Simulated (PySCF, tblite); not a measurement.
# C₂H₄F₂O: deprotonation, NMR shifts, part 3 of 3

tblite 0.8.0 and PySCF 2.14.0. Atoms count from 0. Earlier steps stand in the parts before.

## 19. Harmonic vibrations (C2H3F2O−, OC[C-](F)F): PBE0-D3(BJ)/ma-def2-SVP

What the job is given:

```
{"job": {"xc": "PBE0", "basis": "ma-def2-SVP", "d3": "d3bj", "grid": 2, "kind": "hessian"}, "charge": -1, "multiplicity": 1}
O     -0.707436     1.406721     0.649194
C     -0.693214     0.056977     0.210983
C      0.711713    -0.295769    -0.231448
F      1.354838    -0.853727     0.913395
F      0.575034    -1.446455    -1.064343
H      0.136322     1.719055     0.271824
H     -1.066331    -0.580980     1.042438
H     -1.365520    -0.078201    -0.659179
```

The program printed:

```text
coarse grid: 7296 points
cycle   1  E = -352.1149009791  dE =  3.641e-01  |g| = 7.675e-01  |ddm| = 3.022e+00
cycle   2  E = -351.9946156138  dE =  1.203e-01  |g| = 1.166e+00  |ddm| = 1.940e+00
cycle   3  E = -352.2284950781  dE = -2.339e-01  |g| = 7.801e-02  |ddm| = 1.009e+00
cycle   4  E = -352.2295737639  dE = -1.079e-03  |g| = 4.443e-02  |ddm| = 2.651e-01
cycle   5  E = -352.2300590456  dE = -4.853e-04  |g| = 8.270e-03  |ddm| = 1.312e-01
cycle   6  E = -352.2300691867  dE = -1.014e-05  |g| = 3.996e-03  |ddm| = 1.931e-02
cycle   7  E = -352.2300723809  dE = -3.194e-06  |g| = 5.651e-04  |ddm| = 4.930e-03
final grid: 72952 points
cycle   8  E = -352.2850913251  dE = -2.049e-05  |g| = 8.702e-03  |ddm| = 3.058e-02
cycle   9  E = -352.2850704179  dE =  2.091e-05  |g| = 1.371e-02  |ddm| = 3.001e-02
cycle  10  E = -352.2851067490  dE = -3.633e-05  |g| = 5.878e-04  |ddm| = 1.816e-02
cycle  11  E = -352.2851068197  dE = -7.066e-08  |g| = 2.401e-04  |ddm| = 8.898e-04
cycle  12  E = -352.2851068324  dE = -1.272e-08  |g| = 5.872e-05  |ddm| = 3.262e-04
cycle  13  E = -352.2851068329  dE = -4.670e-10  |g| = 3.249e-05  |ddm| = 1.062e-04
cycle  14  E = -352.2851068331  dE = -1.908e-10  |g| = 2.684e-06  |ddm| = 4.380e-05
cycle  15  E = -352.2851068331  dE = -6.821e-13  |g| = 1.619e-06  |ddm| = 9.896e-06
converged SCF energy = -352.2851068331

mode    cm-1
  1     100.3
  2     287.6
  3     427.0
  4     440.9
  5     531.1
  6     563.3
  7     789.6
  8     884.9
  9    1026.9
 10    1059.4
 11    1092.0
 12    1191.8
 13    1274.6
 14    1394.1
 15    1463.8
 16    2953.3
 17    3027.6
 18    3639.1
ZPE 132.470  H(298)-E 148.632  G(298)-E 57.678 kJ/mol  S 305.06 J/(mol K)
```

It took 1.7 min on 1 thread of Arm Neoverse V2, shared host; peak memory 1.5 GiB.

Zero-point energy 132.47 kJ/mol (xTB gave 124.61).

## 20. Single point (C2H3F2O−, OC[C-](F)F): wB97X-D3(BJ)/ma-def2-TZVP

Geometry: PBE0-D3(BJ)/ma-def2-SVP.

Settings changed since step 19:

```diff
@@ -1,2 +1,2 @@
-{"job": {"xc": "PBE0", "basis": "ma-def2-SVP", "d3": "d3bj", "grid": 2, "kind": "hessian"}, "charge": -1, "multiplicity": 1}
+{"job": {"kind": "sp", "xc": "wB97X", "basis": "ma-def2-TZVP", "d3": "d3bj", "grid": 2}, "charge": -1, "multiplicity": 1}
 O     -0.707436     1.406721     0.649194
```

The program printed:

```text
coarse grid: 7296 points
cycle   1  E = -352.9540822019  dE =  4.141e-01  |g| = 9.100e-01  |ddm| = 2.087e+00
cycle   2  E = -352.9396830909  dE =  1.440e-02  |g| = 1.066e+00  |ddm| = 1.174e+00
cycle   3  E = -353.1011310397  dE = -1.614e-01  |g| = 5.215e-02  |ddm| = 5.364e-01
cycle   4  E = -353.1020275743  dE = -8.965e-04  |g| = 2.362e-02  |ddm| = 1.512e-01
cycle   5  E = -353.1022429607  dE = -2.154e-04  |g| = 1.299e-02  |ddm| = 1.155e-01
cycle   6  E = -353.1022985807  dE = -5.562e-05  |g| = 4.148e-03  |ddm| = 5.243e-02
cycle   7  E = -353.1023080540  dE = -9.473e-06  |g| = 1.677e-03  |ddm| = 2.558e-02
final grid: 72952 points
cycle   8  E = -353.1077431703  dE = -6.305e-05  |g| = 7.373e-03  |ddm| = 3.663e-02
cycle   9  E = -353.1077432475  dE = -7.722e-08  |g| = 7.379e-03  |ddm| = 8.333e-03
cycle  10  E = -353.1077507711  dE = -7.524e-06  |g| = 5.910e-04  |ddm| = 4.153e-03
cycle  11  E = -353.1077508481  dE = -7.699e-08  |g| = 2.452e-04  |ddm| = 1.334e-03
cycle  12  E = -353.1077508663  dE = -1.824e-08  |g| = 4.088e-05  |ddm| = 4.610e-04
cycle  13  E = -353.1077508684  dE = -2.117e-09  |g| = 2.086e-05  |ddm| = 3.161e-04
converged SCF energy = -353.1077508684
```

It took 7.5 s on 1 thread of Arm Neoverse V2, shared host; peak memory 0.65 GiB.

## 21. Deprotonation: wB97X-D3(BJ)/ma-def2-TZVP

This step combines the energies above: geometries from PBE0-D3(BJ)/ma-def2-SVP, zero-point and thermal terms from PBE0-D3(BJ)/ma-def2-SVP.

What the job is given:

```
{"job": {"kind": "ac", "geom": {"xc": "PBE0", "basis": "ma-def2-SVP", "d3": "d3bj", "grid": 1}, "hess": 1, "level": {"xc": "wB97X", "basis": "ma-def2-TZVP", "d3": "d3bj"}}, "charge": 0, "multiplicity": 1}
O     -0.869450     1.341690     0.180056
C     -0.695241    -0.032333     0.016073
C      0.740926    -0.376699    -0.314577
F      1.543146     0.027949     0.711766
F      0.878376    -1.715985    -0.441447
H     -0.350909     1.633640     0.937952
H     -0.987069    -0.615902     0.910302
H     -1.334165    -0.355107    -0.819451
H      1.108098     0.108851    -1.234275
```

Output (the driver's rows laid out field by field):

```text
deprotonation site by site, wB97X-D3(BJ)/ma-def2-TZVP // PBE0-D3(BJ)/ma-def2-SVP

row 1
  formula                 C2H3F2O
  charge                  -1
  multiplicity            1
  smiles                  [O-]CC(F)F
  kept                    yes
  pieces                  1
  point_group             C1
  atom                    0
  element                 O
  electronic              1572.2
  enthalpy                1536.81
  free_energy             1505.8
  share_gas               1.0

row 2
  formula                 C2H3F2O
  charge                  -1
  multiplicity            1
  smiles                  OC[C-](F)F
  kept                    yes
  pieces                  1
  point_group             C1
  atom                    2
  element                 C
  electronic              1664.98
  enthalpy                1629.47
  free_energy             1597.0
  share_gas               1.053e-16
```

Wall time 8.6 min (1 thread of Arm Neoverse V2, shared host); peak memory 0.65 GiB.

Energy needed to remove a proton (kJ/mol, gas phase, 298 K for the thermal columns):

| site | product | electronic | enthalpy | free energy |
| --- | --- | --- | --- | --- |
| O0 | [O-]CC(F)F | 1572.2 | 1536.8 | 1505.8 |
| C2 | OC[C-](F)F | 1665.0 | 1629.5 | 1597.0 |

## 22. NMR shifts: GIAO PBE0/pcSseg-1

Settings changed since step 21:

```diff
@@ -1,2 +1,2 @@
-{"job": {"kind": "ac", "geom": {"xc": "PBE0", "basis": "ma-def2-SVP", "d3": "d3bj", "grid": 1}, "hess": 1, "level": {"xc": "wB97X", "basis": "ma-def2-TZVP", "d3": "d3bj"}}, "charge": 0, "multiplicity": 1}
+{"job": {"kind": "nmr", "xc": "PBE0", "basis": "pcSseg-1", "pop": false}, "charge": 0, "multiplicity": 1}
 O     -0.869450     1.341690     0.180056
```

With the program's defaults for keys left out, this is: GIAO PBE0/pcSseg-1 NMR shielding, non-relativistic, gas phase.

The program printed:

```text
coarse grid: 7912 points
cycle   1  E = -352.9604243302  dE =  6.287e-01  |g| = 8.398e-01  |ddm| = 2.424e+00
cycle   2  E = -352.8387912576  dE =  1.216e-01  |g| = 1.217e+00  |ddm| = 1.100e+00
cycle   3  E = -353.0763563003  dE = -2.376e-01  |g| = 5.190e-02  |ddm| = 6.920e-01
cycle   4  E = -353.0767870182  dE = -4.307e-04  |g| = 2.394e-02  |ddm| = 4.634e-02
cycle   5  E = -353.0769015483  dE = -1.145e-04  |g| = 6.474e-03  |ddm| = 1.835e-02
cycle   6  E = -353.0769077702  dE = -6.222e-06  |g| = 2.048e-03  |ddm| = 3.943e-03
final grid: 78320 points
cycle   7  E = -353.1297535342  dE = -3.002e-05  |g| = 8.438e-03  |ddm| = 1.594e-02
cycle   8  E = -353.1297408097  dE =  1.272e-05  |g| = 1.225e-02  |ddm| = 1.103e-02
cycle   9  E = -353.1297659082  dE = -2.510e-05  |g| = 4.566e-04  |ddm| = 6.418e-03
cycle  10  E = -353.1297659427  dE = -3.450e-08  |g| = 2.002e-04  |ddm| = 4.636e-04
cycle  11  E = -353.1297659505  dE = -7.852e-09  |g| = 4.985e-05  |ddm| = 1.509e-04
cycle  12  E = -353.1297659508  dE = -3.204e-10  |g| = 1.791e-05  |ddm| = 3.512e-05
converged SCF energy = -353.1297659508

GIAO shielding tensors (ppm)
atom      isotropic    diamagn.    paramagn.     s11        s22        s33       span
  0 O      321.195     387.337     -66.142    289.083    312.296    362.206     73.124
  1 C      118.814     245.236    -126.422     95.470    109.926    151.047     55.577
  2 C       64.607     240.789    -176.182     48.753     68.662     76.406     27.653
  3 F      320.955     473.789    -152.834    229.864    349.644    383.356    153.491
  4 F      321.618     471.540    -149.922    224.977    339.430    400.447    175.470
  5 H       30.743      31.634      -0.891     21.341     28.406     42.483     21.143
  6 H       27.593      28.863      -1.270     23.719     27.334     31.727      8.008
  7 H       27.669      28.326      -0.657     23.728     27.723     31.556      7.828
  8 H       25.565      27.853      -2.288     23.077     24.642     28.978      5.901
```

Wall time 4.8 s (1 thread of Arm Neoverse V2, shared host).

No reference compound was run at this level, so shieldings alone are listed. Atoms listed in one row are averaged.

| atoms | environment | σ (ppm) |
| --- | --- | --- |
| C2 | sp3 CH bonded to 2 F | 64.6 |
| C1 | sp3 CH2 bonded to O | 118.8 |
| H8 | hydrogen on an sp3 CH bonded to 2 F | 25.57 |
| H6, H7 | hydrogen on an sp3 CH2 bonded to O | 27.63 |
| H5 | hydrogen on an alcohol oxygen | 30.74 |
| O0 | alcohol oxygen | 321.2 |
| F3, F4 | fluorine of a CF2 group | 321.3 |

## 23. NMR shifts (C₂H₃F₂O−, [O-]CC(F)F): GIAO PBE0/pcSseg-1

What the job is given:

```
{"job": {"kind": "nmr", "xc": "PBE0", "basis": "pcSseg-1", "pop": false}, "charge": -1, "multiplicity": 1}
O     -0.900514     1.358684    -0.335250
C     -0.718801     0.052372    -0.266378
C      0.740169    -0.349641    -0.057910
F      1.199904    -0.040816     1.195907
F      0.944397    -1.717077    -0.183796
H     -1.266589    -0.498143     0.570385
H     -0.999767    -0.550158    -1.196882
H      1.407964     0.152891    -0.780281
```

Level: GIAO PBE0/pcSseg-1 NMR shielding, non-relativistic, gas phase.

The program printed:

```text
coarse grid: 7296 points
cycle   1  E = -352.2337654688  dE =  5.974e-01  |g| = 1.118e+00  |ddm| = 2.329e+00
cycle   2  E = -350.5068628405  dE =  1.727e+00  |g| = 2.822e+00  |ddm| = 1.065e+01
cycle   3  E = -352.4398540294  dE = -1.933e+00  |g| = 4.000e-01  |ddm| = 1.022e+01
cycle   4  E = -352.4613729434  dE = -2.152e-02  |g| = 2.271e-01  |ddm| = 6.098e-01
cycle   5  E = -352.4686657843  dE = -7.293e-03  |g| = 2.157e-02  |ddm| = 1.354e-01
cycle   6  E = -352.4687557139  dE = -8.993e-05  |g| = 9.647e-03  |ddm| = 3.037e-02
cycle   7  E = -352.4687729724  dE = -1.726e-05  |g| = 2.783e-03  |ddm| = 1.158e-02
cycle   8  E = -352.4687742144  dE = -1.242e-06  |g| = 7.932e-04  |ddm| = 2.878e-03
final grid: 72952 points
cycle   9  E = -352.5225560668  dE = -2.329e-05  |g| = 9.493e-03  |ddm| = 1.663e-02
cycle  10  E = -352.5225300673  dE =  2.600e-05  |g| = 1.549e-02  |ddm| = 1.914e-02
cycle  11  E = -352.5225718180  dE = -4.175e-05  |g| = 1.028e-03  |ddm| = 1.437e-02
cycle  12  E = -352.5225720247  dE = -2.067e-07  |g| = 3.132e-04  |ddm| = 1.713e-03
cycle  13  E = -352.5225720393  dE = -1.459e-08  |g| = 8.667e-05  |ddm| = 3.157e-04
cycle  14  E = -352.5225720404  dE = -1.167e-09  |g| = 1.696e-05  |ddm| = 7.389e-05
cycle  15  E = -352.5225720405  dE = -5.241e-11  |g| = 3.950e-06  |ddm| = 1.792e-05
converged SCF energy = -352.5225720405

GIAO shielding tensors (ppm)
atom      isotropic    diamagn.    paramagn.     s11        s22        s33       span
  0 O      276.292     399.366    -123.074    143.555    326.238    359.082    215.527
  1 C       98.589     235.853    -137.264     65.450     76.374    153.941     88.491
  2 C       51.432     243.366    -191.934     41.470     45.205     67.621     26.150
  3 F      315.159     474.726    -159.567    219.806    347.329    378.342    158.537
  4 F      322.068     474.346    -152.278    222.048    356.979    387.176    165.127
  5 H       25.760      27.017      -1.258     22.302     24.989     29.988      7.687
  6 H       25.702      27.191      -1.489     20.734     25.496     30.876     10.142
  7 H       26.296      29.048      -2.752     22.791     26.334     29.762      6.971
```

Wall time 4.5 s (1 thread of Arm Neoverse V2, shared host).

No reference compound was run at this level, so shieldings alone are listed. Atoms listed in one row are averaged.

| atoms | environment | σ (ppm) |
| --- | --- | --- |
| C2 | sp3 CH bonded to 2 F | 51.4 |
| C1 | sp3 CH2 bonded to O | 98.6 |
| H5, H6 | hydrogen on an sp3 CH2 bonded to O | 25.73 |
| H7 | hydrogen on an sp3 CH bonded to 2 F | 26.30 |
| O0 | oxygen bonded to C | 276.3 |
| F3, F4 | fluorine of a CF2 group | 318.6 |

## 24. NMR shifts (C2H3F2O−, OC[C-](F)F): GIAO PBE0/pcSseg-1

What the job is given:

```
{"job": {"kind": "nmr", "xc": "PBE0", "basis": "pcSseg-1", "pop": false}, "charge": -1, "multiplicity": 1}
O     -0.707436     1.406721     0.649194
C     -0.693214     0.056977     0.210983
C      0.711713    -0.295769    -0.231448
F      1.354838    -0.853727     0.913395
F      0.575034    -1.446455    -1.064343
H      0.136322     1.719055     0.271824
H     -1.066331    -0.580980     1.042438
H     -1.365520    -0.078201    -0.659179
```

With the program's defaults for keys left out, this is: GIAO PBE0/pcSseg-1 NMR shielding, non-relativistic, gas phase.

The program printed:

```text
coarse grid: 7296 points
cycle   1  E = -352.3067966361  dE =  4.110e-01  |g| = 8.611e-01  |ddm| = 2.443e+00
cycle   2  E = -352.2098829566  dE =  9.691e-02  |g| = 1.203e+00  |ddm| = 1.406e+00
cycle   3  E = -352.4299091678  dE = -2.200e-01  |g| = 9.898e-02  |ddm| = 7.478e-01
cycle   4  E = -352.4320734548  dE = -2.164e-03  |g| = 3.843e-02  |ddm| = 1.726e-01
cycle   5  E = -352.4324056557  dE = -3.322e-04  |g| = 6.555e-03  |ddm| = 4.788e-02
cycle   6  E = -352.4324100984  dE = -4.443e-06  |g| = 3.949e-03  |ddm| = 7.969e-03
cycle   7  E = -352.4324124906  dE = -2.392e-06  |g| = 3.811e-04  |ddm| = 2.681e-03
final grid: 72952 points
cycle   8  E = -352.4870545194  dE = -2.986e-05  |g| = 8.618e-03  |ddm| = 1.783e-02
cycle   9  E = -352.4870376565  dE =  1.686e-05  |g| = 1.315e-02  |ddm| = 1.505e-02
cycle  10  E = -352.4870687183  dE = -3.106e-05  |g| = 5.650e-04  |ddm| = 8.211e-03
cycle  11  E = -352.4870687719  dE = -5.358e-08  |g| = 2.702e-04  |ddm| = 6.504e-04
cycle  12  E = -352.4870687865  dE = -1.458e-08  |g| = 5.401e-05  |ddm| = 2.468e-04
cycle  13  E = -352.4870687869  dE = -4.102e-10  |g| = 2.727e-05  |ddm| = 7.052e-05
converged SCF energy = -352.4870687869

GIAO shielding tensors (ppm)
atom      isotropic    diamagn.    paramagn.     s11        s22        s33       span
  0 O      291.196     392.188    -100.992    199.647    302.715    371.227    171.580
  1 C      107.578     244.126    -136.548     87.902     98.756    136.076     48.174
  2 C       -1.470     241.994    -243.464    -53.503    -11.476     60.569    114.071
  3 F      295.417     477.553    -182.136    147.212    347.358    391.680    244.467
  4 F      316.723     476.846    -160.123    160.321    334.516    455.331    295.010
  5 H       30.290      31.662      -1.372     23.053     26.768     41.050     17.997
  6 H       28.317      29.241      -0.924     26.122     27.861     30.969      4.847
  7 H       28.433      30.311      -1.877     24.292     28.785     32.224      7.932
```

Run time: 4.3 s. Hardware: 1 thread of Arm Neoverse V2, shared host.

No reference compound was run at this level, so shieldings alone are listed. Atoms listed in one row are averaged.

| atoms | environment | σ (ppm) |
| --- | --- | --- |
| C2 | carbanion centre | -1.5 |
| C1 | sp3 CH2 bonded to O | 107.6 |
| H6, H7 | hydrogen on an sp3 CH2 bonded to O | 28.38 |
| H5 | hydrogen on an alcohol oxygen | 30.29 |
| O0 | alcohol oxygen | 291.2 |
| F3, F4 | fluorine bonded to C | 306.1 |

## 25. Spectra of the species

What the job is given:

```
{"job": {"kind": "ac", "geom": {"xc": "PBE0", "basis": "ma-def2-SVP", "d3": "d3bj", "grid": 1}, "hess": 1, "level": {"xc": "wB97X", "basis": "ma-def2-TZVP", "d3": "d3bj"}, "spectra": true}, "charge": 0, "multiplicity": 1}
O     -0.869450     1.341690     0.180056
C     -0.695241    -0.032333     0.016073
C      0.740926    -0.376699    -0.314577
F      1.543146     0.027949     0.711766
F      0.878376    -1.715985    -0.441447
H     -0.350909     1.633640     0.937952
H     -0.987069    -0.615902     0.910302
H     -1.334165    -0.355107    -0.819451
H      1.108098     0.108851    -1.234275
```

The program printed:

```text
nmr OCC(F)F +0: GIAO PBE0/pcSseg-1 NMR shielding, non-relativistic, gas phase
nmr [O-]CC(F)F -1: GIAO PBE0/pcSseg-1 NMR shielding, non-relativistic, gas phase
nmr OC[C-](F)F -1: GIAO PBE0/pcSseg-1 NMR shielding, non-relativistic, gas phase
```

Run time: 14 s. Hardware: 1 thread of Arm Neoverse V2, shared host.

This step only lists the spectra that were run on the species above.

## 26. Results

This closing draws on all 3 parts.

| quantity | value |
| --- | --- |
| strongest single infrared mode (GFN2-xTB) | 385 cm⁻¹, 174 km/mol |
| zero-point energy (GFN2-xTB) | 39.1 kcal/mol |
| point group | C1 |
| rotational constants (main isotopes) | 9.13, 3.77, 2.87 GHz |
| ΔH of deprotonation, O0 (wB97X-D3(BJ)/ma-def2-TZVP) | 1536.8 kJ/mol |
| ΔH of deprotonation, C2 (wB97X-D3(BJ)/ma-def2-TZVP) | 1629.5 kJ/mol |
| shieldings of C, H, O, F (PBE0/pcSseg-1, a mean where the table joins atoms) | C2 64.6, C1 118.8, H8 25.6, H6 27.6, H5 30.7, O0 321.2, F3 321.3 ppm |

What this shows: No mode is imaginary among the 21: a minimum at this level. The strongest single mode, at 385 cm⁻¹, moves mainly H5. GFN2-xTB is a fitted tight-binding method: band positions and strengths are rough. Its intensities can rank the bands wrongly. Over 7 steps the energy fell by 0.019 eV; of the close pairs, C1–C2 changed most, 1.531 to 1.513 Å (PBE0/ma-def2-SVP). At wB97X-D3(BJ)/ma-def2-TZVP the ΔH of deprotonation runs from 1536.8 kJ/mol (O0) to 1629.5 kJ/mol (C2). At PBE0/pcSseg-1: The widest tensor belongs to F3, F4: span 164 ppm, with a paramagnetic part of -151 ppm.
